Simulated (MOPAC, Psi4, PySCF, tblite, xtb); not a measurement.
Dimer CH4 ··· C2H4 (SMILES C and C=C), singlet at R = 3.88 Å between the centres of mass, closest contact 2.81 Å (lowest of the rigid-body minima from ten starts at GFN2-xTB). Geometry in Å and degrees:

```
C
C 1 1.3246
H 2 1.0833 1 121.73
H 1 1.0833 2 121.73 3 -180.00
H 1 1.0833 4 116.54 2 -180.00
H 2 1.0833 3 116.54 1 180.00
H 1 2.8139 4 96.44 5 -95.71
C 7 1.0891 1 164.84 4 76.37
H 8 1.0891 7 109.47 1 -141.43
H 8 1.0891 7 109.47 9 120.00
H 8 1.0891 7 109.47 9 -120.00
```

Levels of theory: GFN2-xTB (tblite); SAPT0/jun-cc-pVDZ, frozen core (Psi4); PBE0/def2-TZVP, counterpoise-corrected (Psi4); PBE0-D3(BJ)/def2-TZVP, counterpoise-corrected (Psi4); PBE/def2-TZVP, counterpoise-corrected (Psi4); PBE-D3(BJ)/def2-TZVP, counterpoise-corrected (Psi4); HF/aug-cc-pVDZ, counterpoise-corrected (Psi4); MP2/aug-cc-pVDZ = DF-MP2/aug-cc-pVDZ, frozen core, counterpoise-corrected (Psi4 1.11); SCS-MP2/aug-cc-pVDZ = DF-SCS-MP2/aug-cc-pVDZ, frozen core, counterpoise-corrected in Psi4; AM1, restricted, heats of formation (MOPAC); PM7, restricted, heats of formation (MOPAC); GFN1-xTB (xtb); RKS-B3LYP/6-31G* = restricted B3LYP/6-31G*, spherical d, no counterpoise correction in PySCF 2.14.0; RKS-BP86/6-31G* = restricted BP86/6-31G*, spherical d, no counterpoise correction (PySCF); RHF/LANL2DZ = restricted Hartree-Fock/LANL2DZ, no counterpoise correction run with PySCF; RKS-B3LYP/6-311+G** = PySCF with restricted B3LYP/6-311+G**, spherical d, no counterpoise correction.

Task: What interaction energy does each level give?

Result: 
```csv
method,E_int / kcal/mol
PM7,-0.86
GFN1-xTB,-0.80
GFN2-xTB,-0.72
PBE-D3(BJ)/def2-TZVP,-0.65
PBE0-D3(BJ)/def2-TZVP,-0.56
RKS-B3LYP/6-31G*,-0.21
MP2/aug-cc-pVDZ,-0.15
AM1,-0.04
PBE/def2-TZVP,0.03
RKS-BP86/6-31G*,0.09
PBE0/def2-TZVP,0.09
SCS-MP2/aug-cc-pVDZ,0.15
SAPT0/jun-cc-pVDZ,0.15
RKS-B3LYP/6-311+G**,0.60
RHF/LANL2DZ,1.05
HF/aug-cc-pVDZ,1.15
```
